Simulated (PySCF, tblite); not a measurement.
# A complex of fluoroform and fluoride

A gas-phase complex of fluoroform and fluoride; charge -1, singlet. The structure comes from a short search (6 tight-binding starts) and was relaxed by PBE0-D3(BJ)/def2-TZVPD; another way of binding may lie lower. No frequency run checks that it is a minimum.

Parts: 1 = fluoroform (FC(F)F), atoms 1–5; 2 = fluoride ([F-]), atoms 6, charge -1.

```tsv
atom	part	x (Å)	y (Å)	z (Å)
F1	1	-0.416	0.965	-0.426
C2	1	0.378	0.169	0.340
F3	1	1.636	0.350	-0.142
F4	1	0.380	0.746	1.573
H5	1	0.043	-0.944	0.351
F6	2	-0.382	-2.348	0.362
```

| contact | kind (by geometry) | distance (Å) | angle (°) |
| --- | --- | --- | --- |
| H5···F6 | C–H hydrogen bond | 1.467 | 180 |

Deforming the relaxed parts to their shape here costs 4.4 kcal/mol, which the interaction energies leave out.

Interaction energies are complex less parts, with the parts frozen as they stand in it; counterpoise-corrected, in kcal/mol (PySCF). The CCSD(T) estimate is Hartree-Fock/aug-cc-pVQZ, plus the MP2 correlation part extrapolated as X⁻³ from aug-cc-pVTZ and aug-cc-pVQZ, plus CCSD(T) less MP2 in aug-cc-pVDZ; noble-gas cores are frozen. It isn't the exact limit.

Q: How strongly do the parts interact, level by level?

A: 
```json
{"level": "Hartree-Fock/aug-cc-pVQZ", "interaction": "-30.71", "superposition error removed": "-"}
{"level": "wB97M-D3(BJ)/def2-TZVPD", "interaction": "-30.73", "superposition error removed": "-0.08"}
{"level": "PBE0-D3(BJ)/def2-TZVPD", "interaction": "-32.17", "superposition error removed": "-0.10"}
{"level": "MP2/aug-cc-pVQZ", "interaction": "-30.90", "superposition error removed": "-0.73"}
{"level": "CCSD(T), estimated basis limit", "interaction": "-31.57", "superposition error removed": "-"}
```

Q: What holds them together? Decompose the wB97M-D3(BJ)/def2-TZVPD energy: frozen parts, their antisymmetrised product, then relaxation.

A: electrostatic -48.1, Pauli repulsion +48.0, orbital relaxation -30.1, dispersion correction -0.6 kcal/mol, which sum to the value before the counterpoise correction; the Pauli term holds the exchange-correlation of the frozen density too. Of the attraction, 61 % is electrostatic, 38 % is orbital relaxation, 1 % is dispersion correction.

The parts were also relaxed and run alone, at the levels used for the complex: shieldings by PBE0/aug-pcSseg-2; core levels by delta-SCF with SCAN, aug-pcX-2 on the ionised atom and aug-pcseg-1 elsewhere, spin-free X2C.

Values alone: C2–H5 bond (Å): 1.092; shielding of H5 (ppm): 24.92; shielding of F6 (ppm): 479.9; shielding of C2 (ppm): 57.5; F1 1s core level (eV): 694.49; C2 1s core level (eV): 299.02; F6 1s core level (eV): 680.05.

Q: How do these values change when the complex forms?

A: 
```tsv
property	alone	in the complex	change
C2–H5 bond (Å)	1.092	1.163	+0.071
shielding of H5 (ppm)	24.92	15.14	-9.78
shielding of F6 (ppm)	479.9	355.7	-124.2
shielding of C2 (ppm)	57.5	45.6	-11.9
F1 1s core level (eV)	694.49	689.00	-5.49
C2 1s core level (eV)	299.02	292.49	-6.53
F6 1s core level (eV)	680.05	682.05	+2.01
```

Density functionals tend to overstate the lengthening and the red shift of so strongly bound an X–H bond.

Time and hardware: inputs of 6 atoms, on one thread of Arm Neoverse N1. PBE0/aug-pcSseg-2 NMR shielding in PySCF, 62 s. The hosts were shared with other jobs, which can slow a run.
